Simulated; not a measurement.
Nudged elastic band run: CH₅B

Input file:

```yaml
crystal:
  periodic: [false, false, false]
  atoms:
    - { symbol: B, position_ang: [-0.246435, -0.851237, 0.04411] }
    - { symbol: C, position_ang: [0.13917, 0.652276, 0.015527] }
    - { symbol: H, position_ang: [0.316419, -1.623229, 0.788488] }
    - { symbol: H, position_ang: [-1.062304, -1.300044, -0.730368] }
    - { symbol: H, position_ang: [0.56871, 1.051441, 0.946452] }
    - { symbol: H, position_ang: [0.970232, 0.667087, -0.725466] }
    - { symbol: H, position_ang: [-0.624592, 1.335606, -0.384343] }
basis:
  gaussian: { orbitals: def2-SVP }
hamiltonian:
  xc: r2scan
  dispersion: d4
neb:
  order_check: false
  images: 5
  f_tol: 0.05
  max_iterations: 60
  spring: 50.0
  final_atoms:
    - { symbol: B, position_ang: [-0.24740014, -0.85106799, 0.03518116] }
    - { symbol: C, position_ang: [0.1312964, 0.64906089, -0.08971263] }
    - { symbol: H, position_ang: [-0.92782293, -1.2470164, 0.95557272] }
    - { symbol: H, position_ang: [0.1940293, -1.67031456, -0.73997551] }
    - { symbol: H, position_ang: [1.06843834, 0.70436525, 0.50914555] }
    - { symbol: H, position_ang: [0.40674361, 0.98869349, -1.09927278] }
    - { symbol: H, position_ang: [-0.56408458, 1.35817931, 0.3834615] }
  initial_path:
    images:
      - { positions_ang: [[-0.246435, -0.851237, 0.04411], [0.13917, 0.652276, 0.015527], [0.316419, -1.623229, 0.788488], [-1.062304, -1.300044, -0.730368], [0.56871, 1.051441, 0.946452], [0.970232, 0.667087, -0.725466], [-0.624592, 1.335606, -0.384343]] }
      - { positions_ang: [[-0.23792656, -0.86940298, 0.0539113], [0.1525015, 0.65270574, 0.00017613], [0.20717799, -1.58988607, 0.84173789], [-0.96640384, -1.31225286, -0.7663263], [0.62021627, 1.01617769, 0.92144674], [0.92987367, 0.70909515, -0.78692019], [-0.64423903, 1.32546333, -0.30962556]] }
      - { positions_ang: [[-0.22941813, -0.88756896, 0.06371261], [0.165833, 0.65313548, -0.01517475], [0.09793698, -1.55654315, 0.89498779], [-0.87050369, -1.32446172, -0.80228461], [0.67172254, 0.98091438, 0.89644147], [0.88951535, 0.7511033, -0.84837439], [-0.66388605, 1.31532066, -0.23490812]] }
      - { positions_ang: [[-0.22090969, -0.90573494, 0.07351391], [0.1791645, 0.65356522, -0.03052562], [-0.01130403, -1.52320022, 0.94823768], [-0.77460353, -1.33667058, -0.83824291], [0.72322881, 0.94565106, 0.87143621], [0.84915702, 0.79311146, -0.90982858], [-0.68353308, 1.305178, -0.16019068]] }
      - { positions_ang: [[-0.22973984, -0.88751262, 0.06073633], [0.16320847, 0.65206378, -0.05025463], [-0.31681033, -1.43113895, 0.95068269], [-0.45172592, -1.44788524, -0.80548711], [0.83829865, 0.86522246, 0.75067265], [0.70168588, 0.85830547, -0.97297665], [-0.64371691, 1.3228451, 0.02102671]] }
      - { positions_ang: [[-0.23856999, -0.86929031, 0.04795874], [0.14725244, 0.65056234, -0.06998363], [-0.62231663, -1.33907768, 0.95312771], [-0.12884831, -1.5590999, -0.77273131], [0.95336849, 0.78479386, 0.6299091], [0.55421475, 0.92349948, -1.03612472], [-0.60390075, 1.34051221, 0.20224411]] }
      - { positions_ang: [[-0.24740014, -0.85106799, 0.03518116], [0.1312964, 0.64906089, -0.08971263], [-0.92782293, -1.2470164, 0.95557272], [0.1940293, -1.67031456, -0.73997551], [1.06843834, 0.70436525, 0.50914555], [0.40674361, 0.98869349, -1.09927278], [-0.56408458, 1.35817931, 0.3834615]] }
```

Command:

```bash
$ dft run input.yaml --threads 1 --pin off --max-ram 2048MiB --backend cpu --events-out ev --progress --plain --runs-dir out
```

Output, in part (warnings, iteration lines, the closing report on the highest movable image, with atoms numbered from 0):

```
NEB end point (image 0): max|allowed force component| = 7.710e-3 eV/Å (the criterion of neb.relax_end_points is 1.000e-2)
NEB end point (image 6): max|allowed force component| = 9.242e-4 eV/Å (the criterion of neb.relax_end_points is 1.000e-2)
NEB iter   1: max|band force component| = 9.655e0 eV/Å  barrier→ = 0.9608 eV  barrier← = 0.9608 eV  Δτ_max = 0.1965 Å  (160 SCF iters)
NEB iter   2: max|band force component| = 4.420e0 eV/Å  barrier→ = 0.2427 eV  barrier← = 0.2427 eV  Δτ_max = 0.1927 Å  (127 SCF iters)
NEB iter   3: max|band force component| = 1.895e0 eV/Å  barrier→ = 0.1885 eV  barrier← = 0.1885 eV  Δτ_max = 0.1139 Å  (127 SCF iters)
NEB iter   4: max|band force component| = 4.605e-1 eV/Å  barrier→ = 0.0165 eV  barrier← = 0.0165 eV  CI = image 3  Δτ_max = 0.0398 Å  (131 SCF iters)
NEB iter   5: max|band force component| = 5.926e-1 eV/Å  barrier→ = 0.0094 eV  barrier← = 0.0094 eV  CI = image 2  Δτ_max = 0.0897 Å  (133 SCF iters)
NEB iter   6: max|band force component| = 1.680e-1 eV/Å  barrier→ = 0.0106 eV  barrier← = 0.0106 eV  CI = image 2  Δτ_max = 0.0090 Å  (129 SCF iters)
NEB iter   7: max|band force component| = 6.270e-2 eV/Å  barrier→ = 0.0104 eV  barrier← = 0.0104 eV  CI = image 2  Δτ_max = 0.0105 Å  (116 SCF iters)
NEB iter   8: max|band force component| = 1.082e-2 eV/Å  barrier→ = 0.0104 eV  barrier← = 0.0104 eV  CI = image 2  Δτ_max = 0.0000 Å  (236 SCF iters)
Total energy: -1791.49893472 eV, -65.8363715294 hartree
Atom 0 at    -0.225411    -0.860479     0.051729 Å, force    -0.000286     0.000607     0.000612 eV/Å
Atom 1 at     0.210859     0.631893    -0.000680 Å, force     0.000800    -0.001072    -0.002408 eV/Å
Atom 2 at    -0.001980    -1.576239     1.002437 Å, force    -0.000547     0.000329    -0.000091 eV/Å
Atom 3 at    -0.816253    -1.339024    -0.891954 Å, force     0.000291    -0.000443    -0.000093 eV/Å
Atom 4 at     0.748445     1.018412     0.876301 Å, force     0.000443     0.000130     0.000455 eV/Å
Atom 5 at     0.828280     0.797401    -0.903911 Å, force    -0.000171     0.000717     0.000718 eV/Å
Atom 6 at    -0.682741     1.259935    -0.179523 Å, force    -0.000529    -0.000267     0.000806 eV/Å
Dipole moment:     0.034682     0.163402    -0.031721 e Å
```

The run converged. Beside the main top the profile has a ripple of under 15 meV (maxima at images 2, 5), which may be a very shallow well or noise. Another band between the same ends (5 images) ends at a top of the same energy, where a vibrational analysis finds 1 clearly imaginary mode.

Final band (atoms are numbered from 1 in the order of the input):

```
image  path coordinate (Å)  energy (kJ/mol)  dihedral H4–B1–C2–H7 (°)
    0                 0.00              0.0                        26
    1                 0.32              0.5                        41
    2                 0.64              1.0                        57
    3                 1.10              0.1                        80
    4                 1.56              0.6                       106
    5                 2.03              0.9                       133
    6                 2.49              0.0                       158
```

Run time: 38 s on 1 thread of AMD EPYC 9R14 (Zen 4), with other jobs on the host, peak memory 0.2 GiB.
